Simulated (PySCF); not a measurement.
Bonds (- single, = double, # triple, : aromatic): C1#C2 1.207 Å, C2-C3 1.350 Å, C3#C4 1.217 Å, C4-C5 1.355 Å, C5#N6 1.151 Å. C1 carries H7.

[PySCF: shielding tensors at PBE0/pcSseg-1 (GIAO); J couplings at B3LYP/pcJ-1; coordinates at the GFN2-xTB level; one computed conformer; no solvent; non-relativistic Hamiltonian]

Question: List the cross peaks expected in HSQC, COSY and HMBC spectra.

Answer: 

HSQC (one-bond C–H):
```tsv
δH	δC	¹J(C,H) (Hz)
1.34 (H7)	76.2 (C1)	280
```

HMBC (two and three bonds, |J| ≥ 2.5 Hz):
```tsv
δH	δC [abs. J in Hz]
1.34 (H7)	73.6 (C2) [53.9], 71.7 (C3) [8.2]
```

No COSY cross peaks are expected.

δ = σ(ref) − σ, references computed at the same level: ¹H (31.72 ppm) and ¹³C (186.93 ppm) against TMS.

Shifts are as computed. Against solution values, carbons near 30 ppm lie about +3 ppm off and those near 130 ppm about +5 ppm. Of 1211 compounds with measured shifts, 218 miss one by over three times the rms of a fit or turn the order of signals round; such compounds aren't used in these exercises.

Wall times with 7 atoms in the input: PBE0/pcSseg-1 NMR shielding, 10 s; B3LYP/pcJ-1 indirect spin-spin coupling, 27 s. They ran on one thread (processor not recorded). Each time covers all that its run computed.
